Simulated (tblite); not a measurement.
# One shape, several levels: C2H3ClO (SMILES OC=CCl)

Aim: a comparison of 3 runs (GFN2-xTB, GFN1-xTB, IPEA1-xTB) of C2H3ClO. 

The calculation is run with tblite 0.8.0.

20 further runs of the same task are left out: 20 set aside as unsound or not needed.

## Step 1: The molecule

C2H3ClO: 7 atoms, total charge 0, spin state singlet. As SMILES, `OC=CCl`. The O1–H5 distance was set to 1.262 Å, away from the relaxed value.

Bond lengths: O1–C2 1.341 Å, C2–C3 1.327 Å, C3–Cl4 1.740 Å, C2–H6 1.080 Å, C3–H7 1.073 Å. Angles: O1–C2–C3 125.8°, C2–C3–Cl4 120.8°, O1–C2–H6 112.9°, C3–C2–H6 121.3°, C2–C3–H7 124.2°, Cl4–C3–H7 115.0°. A long bond or contact: O1–H5 1.262 Å.

## Step 2: Energy and forces at GFN2-xTB (run 1)

molecule.xyz

```xyz
7

O     -0.660975     1.421442     0.234338
C      0.468645     0.721292     0.412298
C      0.660705    -0.543198     0.059458
Cl    -0.606415    -1.455728    -0.708142
H     -1.510860     0.674960    -0.325670
H      1.248995     1.295362     0.889008
H      1.576705    -1.080488     0.214138
```

run.py

```python
import json
import numpy as np
from tblite.interface import Calculator
from tblite.interface import symbols_to_numbers

symbols = list(map(str, np.loadtxt("molecule.xyz", skiprows=2, usecols=0, dtype=str, ndmin=1)))
numbers = np.array(symbols_to_numbers(symbols))
positions = np.loadtxt("molecule.xyz", skiprows=2, usecols=(1, 2, 3), ndmin=2) / 0.529177210903

calc = Calculator("GFN2-xTB", numbers, positions, charge=0, uhf=0)
calc.set("verbosity", 0)
calc.set("accuracy", 0.1)
wfn = calc.singlepoint()

print(f"Total energy: {wfn.get('energy'):.8f} Eh")
eps = np.atleast_2d(wfn.get("orbital-energies")) * 27.211386
occ = np.atleast_2d(wfn.get("orbital-occupations"))
filled = occ.sum(axis=0) if eps.shape[0] == 1 else occ[0]
homo = np.nonzero(filled > 0.5)[0].max()
print(f"HOMO {eps[0, homo]:.4f} eV")
if homo + 1 < eps.shape[1]:
    print(f"LUMO {eps[0, homo + 1]:.4f} eV, gap {eps[0, homo + 1] - eps[0, homo]:.4f} eV")
mu = wfn.get("dipole") * 2.541746
print(f"Dipole moment: {np.linalg.norm(mu):.4f} D, components " + " ".join(f"{c:.4f}" for c in mu))
q = wfn.get("charges")
g = wfn.get("gradient")
print("atom     charge      dE/dx        dE/dy        dE/dz   (Eh/bohr)")
for i, s in enumerate(symbols):
    print(f"{s:<2}{i + 1:<3} {q[i]:9.4f} {g[i, 0]:12.7f} {g[i, 1]:12.7f} {g[i, 2]:12.7f}")
print(f"gradient norm {np.linalg.norm(g):.6f} Eh/bohr")
out = {k: np.asarray(wfn.get(k)).tolist() for k in ("energy", "gradient", "charges", "dipole", "orbital-energies", "orbital-occupations")}
out.update(symbols=symbols, positions=(positions * 0.529177210903).tolist())
json.dump(out, open("results.json", "w"))
```

The run is started by

```sh
$ python run.py
```

Log:

```text
Total energy: -14.36423410 Eh
HOMO -10.5509 eV
LUMO -5.8203 eV, gap 4.7307 eV
Dipole moment: 0.8989 D, components 0.7132 -0.5414 0.0789
atom     charge      dE/dx        dE/dy        dE/dz   (Eh/bohr)
O 1     -0.3471    0.0429602    0.0508869    0.0327192
C 2      0.0991    0.0169731   -0.0050982    0.0044838
C 3     -0.0160   -0.0018603    0.0017292   -0.0001045
Cl4     -0.1730    0.0012216   -0.0038097   -0.0008287
H 5      0.3022   -0.0598003   -0.0433309   -0.0363310
H 6      0.0738    0.0003760   -0.0006825   -0.0000944
H 7      0.0609    0.0001297    0.0003052    0.0001555
gradient norm 0.112416 Eh/bohr
```

Run time: 0.26 s. Hardware: 1 thread of Intel Xeon at 2.70GHz, shared host.

## Step 3: Energy and forces at GFN1-xTB (run 2)

xtb_job.py

```python
# GFN1-xTB energy and gradient
import json
import numpy as np
from tblite.interface import Calculator
from tblite.interface import symbols_to_numbers

geometry = """
O     -0.660975     1.421442     0.234338
C      0.468645     0.721292     0.412298
C      0.660705    -0.543198     0.059458
Cl    -0.606415    -1.455728    -0.708142
H     -1.510860     0.674960    -0.325670
H      1.248995     1.295362     0.889008
H      1.576705    -1.080488     0.214138
"""
lines = [l.split() for l in geometry.strip().splitlines()]
symbols = [l[0] for l in lines]
numbers = np.array(symbols_to_numbers(symbols))
positions = np.array([l[1:4] for l in lines], float) / 0.52917721

xtb = Calculator("GFN1-xTB", numbers, positions, charge=0, uhf=0)
xtb.set("accuracy", 0.1)
wfn = xtb.singlepoint()

print(f"Total energy: {wfn.get('energy') * 2625.4996:.8f} kJ/mol")
eps = np.atleast_2d(wfn.get("orbital-energies")) * 27.211386
occ = np.atleast_2d(wfn.get("orbital-occupations"))
filled = occ.sum(axis=0) if eps.shape[0] == 1 else occ[0]
homo = np.nonzero(filled > 0.5)[0].max()
print(f"HOMO {eps[0, homo]:.4f} eV")
if homo + 1 < eps.shape[1]:
    print(f"LUMO {eps[0, homo + 1]:.4f} eV, gap {eps[0, homo + 1] - eps[0, homo]:.4f} eV")
mu = wfn.get("dipole") * 2.541746
print(f"|mu|: {np.linalg.norm(mu):.4f} D, components " + " ".join(f"{c:.4f}" for c in mu))
q = wfn.get("charges")
g = wfn.get("gradient")
print("atom     charge      dE/dx        dE/dy        dE/dz   (Eh/bohr)")
for i, s in enumerate(symbols):
    print(f"{s:<2}{i + 1:<3} {q[i]:9.4f} {g[i, 0]:12.7f} {g[i, 1]:12.7f} {g[i, 2]:12.7f}")
print(f"gradient norm {np.linalg.norm(g):.6f} Eh/bohr")
out = {k: np.asarray(wfn.get(k)).tolist() for k in ("energy", "gradient", "charges", "dipole", "orbital-energies", "orbital-occupations")}
out.update(symbols=symbols, positions=(positions * 0.529177210903).tolist())
json.dump(out, open("results.json", "w"))
```

The run is started by

```sh
$ python xtb_job.py
```

Log:

```text
------------------------------------------------------------
  cycle        total energy    energy error   density error
------------------------------------------------------------
      1     -14.62637907887  -1.4732190E+01   5.9174027E-01
      2     -14.72631319231  -9.9934113E-02   3.1815085E-01
      3     -14.72735996032  -1.0467680E-03   1.0762670E-01
      4     -14.72833791747  -9.7795715E-04   2.8985088E-02
      5     -14.72908064539  -7.4272793E-04   3.1609798E-03
      6     -14.72909067844  -1.0033041E-05   1.4291502E-03
      7     -14.72909191894  -1.2405091E-06   6.7596940E-04
      8     -14.72909256016  -6.4121462E-07   1.7369471E-05
      9     -14.72909256055  -3.9150549E-10   8.1463759E-06
     10     -14.72909256061  -6.2570393E-11   1.4522847E-06
------------------------------------------------------------

 total:                                   0.003 sec
Total energy: -38671.22662625 kJ/mol
HOMO -11.2790 eV
LUMO -6.4385 eV, gap 4.8405 eV
|mu|: 1.0873 D, components 0.6769 -0.8501 -0.0377
atom     charge      dE/dx        dE/dy        dE/dz   (Eh/bohr)
O 1     -0.4868    0.0638182    0.0584247    0.0428535
C 2      0.2233    0.0074985   -0.0000470    0.0027163
C 3     -0.0303    0.0034317    0.0019587    0.0019037
Cl4     -0.1159    0.0024287   -0.0054636   -0.0009416
H 5      0.3192   -0.0709178   -0.0525442   -0.0434718
H 6      0.0494   -0.0029326   -0.0029550   -0.0020615
H 7      0.0410   -0.0033268    0.0006264   -0.0009986
gradient norm 0.138406 Eh/bohr
```

Wall time 0.19 s (1 thread of Intel Xeon at 2.70GHz, shared host).

## Step 4: Energy and forces at IPEA1-xTB (run 3)

job.py

```python
import json
import numpy as np
from tblite.interface import Calculator

symbols = ["O", "C", "C", "Cl", "H", "H", "H"]
numbers = np.array([8, 6, 6, 17, 1, 1, 1])
positions = np.array([  # bohr
    [-1.249062, 2.686136, 0.442835],
    [0.885611, 1.363044, 0.779130],
    [1.248551, -1.026495, 0.112359],
    [-1.145958, -2.750927, -1.338194],
    [-2.855112, 1.275490, -0.615427],
    [2.360258, 2.447879, 1.679982],
    [2.979541, -2.041826, 0.404662],
])

calculator = Calculator("IPEA1-xTB", numbers, positions, charge=0, uhf=0)
calculator.set("verbosity", 0)
calculator.set("accuracy", 0.1)
calculator.add("spin-polarization", 1.0)
res = calculator.singlepoint()

print(f"E(total): {res.get('energy') * 27.211386:.8f} eV")
eps = np.atleast_2d(res.get("orbital-energies")) * 27.211386
occ = np.atleast_2d(res.get("orbital-occupations"))
filled = occ.sum(axis=0) if eps.shape[0] == 1 else occ[0]
homo = np.nonzero(filled > 0.5)[0].max()
print("  MO   occupation   energy/eV")
for i in range(max(0, homo - 4), min(eps.shape[1], homo + 5)):
    print(f"{i + 1:4d} {filled[i]:10.4f} {eps[0, i]:12.4f}")
mu = res.get("dipole") * 2.541746
print(f"|mu|: {np.linalg.norm(mu):.4f} D, components " + " ".join(f"{c:.4f}" for c in mu))
q = res.get("charges")
g = res.get("gradient")
print("atom     charge      dE/dx        dE/dy        dE/dz   (Eh/bohr)")
for i, s in enumerate(symbols):
    print(f"{s:<2}{i + 1:<3} {q[i]:9.4f} {g[i, 0]:12.7f} {g[i, 1]:12.7f} {g[i, 2]:12.7f}")
print(f"gradient norm {np.linalg.norm(g):.6f} Eh/bohr")
out = {k: np.asarray(res.get(k)).tolist() for k in ("energy", "gradient", "charges", "dipole", "orbital-energies", "orbital-occupations")}
out.update(symbols=symbols, positions=(positions * 0.529177210903).tolist())
json.dump(out, open("results.json", "w"))
```

The run is started by

```sh
$ python job.py
```

Log:

```text
E(total): -422.10517791 eV
  MO   occupation   energy/eV
   8     1.0000     -14.5688
   9     1.0000     -14.0973
  10     1.0000     -13.5458
  11     1.0000     -12.7858
  12     1.0000     -10.9256
  13     0.0000      -6.5859
  14     0.0000      -5.2963
  15     0.0000      -5.1343
  16     0.0000      -4.6136
|mu|: 1.8453 D, components 1.6008 0.5188 0.7573
atom     charge      dE/dx        dE/dy        dE/dz   (Eh/bohr)
O 1     -0.2732    0.0838754    0.0840655    0.0587571
C 2      0.0653    0.0239807    0.0007547    0.0089970
C 3     -0.0129    0.0063090    0.0103610    0.0057631
Cl4     -0.1600   -0.0151121   -0.0149890   -0.0105288
H 5      0.2240   -0.0990917   -0.0813158   -0.0633826
H 6      0.0898   -0.0008594   -0.0023638   -0.0011071
H 7      0.0669    0.0008980    0.0034874    0.0015013
gradient norm 0.198562 Eh/bohr
```

Wall time 0.27 s (1 thread of Intel Xeon at 2.70GHz, shared host).

## Step 5: The series

```csv
run,level,spin polarization,energy (Eh),dipole moment (D),HOMO energy (eV),LUMO energy (eV),wall time
1,GFN2-xTB,–,-14.364234,0.90,-10.55,-5.82,0.26 s
2,GFN1-xTB,–,-14.729093,1.09,-11.28,-6.44,0.19 s
3,IPEA1-xTB,1,-15.512079,1.85,-10.93,-6.59,0.27 s
```

## Step 6: Results

```
                       quantity         value
            run 3: total energy  -15.51208 Eh
           run 3: dipole moment        1.85 D
             run 3: HOMO energy     -10.93 eV
             run 3: LUMO energy      -6.59 eV
           run 3: HOMO–LUMO gap       4.34 eV
run 3: largest force on an atom    7.353 eV/Å
```

In words: The dipole moment (its size) runs from 0.90 D (GFN2-xTB) to 1.85 D (IPEA1-xTB). The HOMO–LUMO gap runs from 4.34 eV (IPEA1-xTB) to 4.84 eV (GFN1-xTB). Force-field and semi-empirical energies have zeros of their own, so their totals don't compare. All runs together took 0.72 s, the longest 0.27 s.
